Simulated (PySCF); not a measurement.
## Static response to an electric field

Species: C₄H₉P₂ (charge +1).
Numbering: `[CH:1]#[C:2][P@@H+:3]([CH3:4])[CH2:5][PH2:6]` (hydrogens: H7 on C1; H8 on P3; H9, H10, H11 on C4; H12, H13 on C5; H14, H15 on P6)

Cartesian coordinates in Å at the GFN2-xTB level; atoms count from 1:
```xyz
15
C4H9P2 angstrom
C      2.8809   -1.4913   -0.0047
C      1.8814   -0.8329    0.1201
P      0.4190    0.1028    0.2726
C      0.5888    1.6500   -0.6324
C     -1.0228   -0.8569   -0.2506
P     -2.5538    0.2203    0.1320
H      3.7625   -2.0620   -0.1039
H      0.2738    0.3880    1.6133
H      1.4648    2.1919   -0.2727
H     -0.3032    2.2612   -0.4837
H      0.7152    1.4381   -1.6960
H     -1.0563   -1.7680    0.3554
H     -0.9336   -1.1388   -1.3026
H     -3.4534   -0.8124   -0.1081
H     -2.6676    0.7180   -1.1664
```

Level: wB97X-D/def2-SVPD (PySCF), static field, nuclei fixed, core orbitals frozen in the response. The polarisability tensor in these axes (au):

```
x   114.93 -13.11  -0.64
y   -13.11  83.88  -1.50
z    -0.64  -1.50  68.05
```

Problem. What are the eigenvalues, a third of the trace, and Δα (Δα² = ½Σ(αi − αj)² over the three pairs)?

Solution. Principal values 67.81, 79.32 and 119.72 au; mean 88.95 au = 13.18 Å³ = 14.67 × 10⁻⁴⁰ C²·m²/J; Δα = 47.22 au (53 % of the mean).

Problem. Give the eigenvalues of the traceless quadrupole moment Θ = ½Σq(3rr − r²1), origin at the centre of nuclear charge.

Solution. -14.23, -3.18, 17.41 D·Å. The values depend on the origin, since the species is charged. The electronic extent ⟨r²⟩ about the same centre is 1123 bohr², a root-mean-square distance of 2.25 Å for the 62 electrons.

Problem. Form Σ f/ω² (atomic units) for the 8 lowest TDDFT singlets, given as eV and f, and set it beside the mean polarisability, which is this sum over all singlets: 6.00, 0.0001; 6.24, 0.0034; 6.25, 0.0032; 6.48, 0.0528; 6.87, 0.0445; 7.09, 0.0124; 7.48, 0.0293; 7.75, 0.0583.

Solution. They add up to 3.04 au, 3.4 % of the 88.95 au; the largest single term is 0.93 au, from the state at 6.48 eV. Terms in order: 0.00, 0.06, 0.06, 0.93, 0.70, 0.18, 0.39, 0.72 au. Higher excitations give the rest. The strengths listed sum to 0.204.

Problem. Rayleigh depolarisation ratio (linearly polarised light, static tensor)?

Solution. ρ = 3Δα²/(45ᾱ² + 4Δα²) = 6690.1/(356064 + 8920.2) = 0.0183.

Problem. Give the principal axes and the span of the nuclei along them.

Solution. Largest value along (0.94, -0.34, 0.00), where the nuclei span 7.21 Å; middle along (0.34, 0.93, -0.14), 4.63 Å; least along (0.05, 0.13, 0.99), 3.15 Å. The response follows the extents in order.

Geometry: GFN2-xTB, one conformer, isolated ion.

The TDDFT wB97X-D/def2-SVPD run behind this (15 atoms in its input) needed 70 s of wall time on one thread of Arm Neoverse N1, with a peak memory of 0.85 GiB. The host was shared with other jobs.
